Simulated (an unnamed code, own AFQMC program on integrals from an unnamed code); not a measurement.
**Breaking Al4–S6 in C2H7AlFNS, singlet**

```xyz
13

C    -1.0386   -1.3549   -0.1507
N    -0.0578   -0.3084    0.0141
C     1.2392   -0.7859    0.4266
Al   -0.4133    1.4017   -0.2601
F    -1.9438    1.8496   -0.7405
S     1.1030    2.9397    0.0161
H    -0.7287   -2.0934   -0.9162
H    -2.0075   -0.9378   -0.4649
H    -1.2054   -1.9146    0.7907
H     1.9537    0.0455    0.5378
H     1.6714   -1.4946   -0.3071
H     1.1950   -1.3133    1.4000
H     0.2531    3.9319   -0.3310
```

Products: C2H6AlFN (doublet; CH3–N(–CH3)–Al–F) and HS (doublet), each relaxed with PBE0/def2-SVP like the molecule; electronic energies without zero-point terms. Determinants: RHF, UHF and UHF in that order.

Basis def2-SVP. Noble-gas cores (and the filled d shells of Ga–Kr and In–Xe) are frozen. The unnamed code and our own AFQMC program on the same integrals; the CISD trial comes from CCSD amplitudes, and released means the phaseless constraint is let go. ± is one standard error of the sampling. The errors of all members are added in quadrature.

No full CI on the walks' own integrals is used here. The released AFQMC energy serves as the reference, which it does only where one determinant dominates, the energy is flat over the last release times and near the phaseless one (40 meV or 2 meV an electron, half that with transition metals). On small molecules, where full CI could be run and the noise was under 10 meV, such values lay within 10 meV of it in 19 cases of 20, a flattering rate, since the rule was set on those same cases; what remains of the bias isn't in the error bar. Each member takes its own surest rung, up to full CI.

The best estimate is CCSD(T) at the basis-set limit (CBS: def2-TZVPP and def2-QZVPP, with their diffuse functions for anions and beside diffuse sets, MP2 extrapolated, CCSD(T) minus MP2 from TZVPP) plus the step from CCSD(T) to AFQMC with the constraint released in def2-SVP. Rows without CBS are in def2-SVP, the functionals in def2-TZVP; B2PLYP and the wave-function rows carry a basis error of their own. Core correlation and relativity beyond core potentials are missing, and ± holds the sampling alone.

Cautions: C₂H₇AlFNS (singlet): the released value is read at 0.63 1/Eh with a noise of 22 meV, more than in the cases checked, later times being too noisy (meV from the phaseless value at times in 1/Eh: -9 ± 22 at 0.21, 3 ± 21 at 0.42, 4 ± 22 at 0.63, -81 ± 37 at 0.90); C₂H₆AlFN (doublet): the released value is read at 0.63 1/Eh with a noise of 23 meV, more than in the cases checked, later times being too noisy (meV from the phaseless value at times in 1/Eh: 7 ± 20 at 0.21, -34 ± 25 at 0.42, -33 ± 23 at 0.63, 17 ± 35 at 0.90); HS (doublet): full CI with its own frozen core.

Best estimate: 98.5 ± 0.7 kcal/mol.

```csv
level,bond energy (kcal/mol),error against the best estimate (kcal/mol)
HF,72.8,-25.7 ± 0.7
MP2,93.9,-4.6 ± 0.7
CCSD,90.7,-7.8 ± 0.7
CCSD(T),91.8,-6.7 ± 0.7
ph-AFQMC/CISD,92.2 ± 0.5,-6.3 ± 0.9
released AFQMC,91.5 ± 0.7,-7.1
HF/CBS,71.6,-27.0 ± 0.7
MP2/CBS,101.8,3.3 ± 0.7
CCSD(T)/CBS,99.1,0.6 ± 0.7
PBE,93.6,-4.9 ± 0.7
r2SCAN,94.4,-4.1 ± 0.7
PBE0,94.2,-4.4 ± 0.7
B3LYP,91.3,-7.2 ± 0.7
wB97M-V,100.6,2.0 ± 0.7
B2PLYP,94.2,-4.3 ± 0.7
```

Correlation beyond CCSD(T) changes it by less than twice the noise. Going to the basis-set limit adds 7.3 kcal/mol at CCSD(T). The perturbative (T) step is worth +1.1 kcal/mol. The functionals spread over 9.2 kcal/mol; wB97M-V and r2SCAN come nearest and B3LYP is 7.2 kcal/mol too low.

Best estimates are given only where the step beyond CCSD(T) is under 0.3 eV and no member's determinant is very poor (T1 over 0.05, or 0.07 for open shells, ⟨S²⟩ too high by 0.3, two states mixed), so the hardest cases are missing from such tables.

The functionals ran in a triple-zeta set and keep a basis error of their own, a few kJ/mol for each bond in atomization energies and more for double hybrids, so close places among them and the extrapolated levels can swap.

Each member of a difference takes its own highest rung, so a best estimate needn't equal the limit plus the step of one row. Released energies are given only where the last usable release times agree within the noise; a slower fall can still hide under it.

Run times (inputs of 11 to 13 atoms), wall time on AMD EPYC 7R13 (Zen 3), for example: PBE/def2-SVP in the unnamed code (2 runs), 4.2 to 5.5 s each on one thread; B3LYP/def2-SVP in the unnamed code (2 runs), 4.6 to 7 s each on one thread; CCSD(T)/def2-SVP in the unnamed code (2 runs), 4.2 to 9.5 s each on one NVIDIA H100 GPU, with one thread; B2PLYP/def2-SVP in the unnamed code (2 runs), 8 to 8.5 s each on one thread; wB97M-V/def2-SVP in the unnamed code (2 runs), 18 to 25 s each on one thread. Each time covers all that its run computed. The hosts and some GPUs were shared, and the unnamed code was a development build.
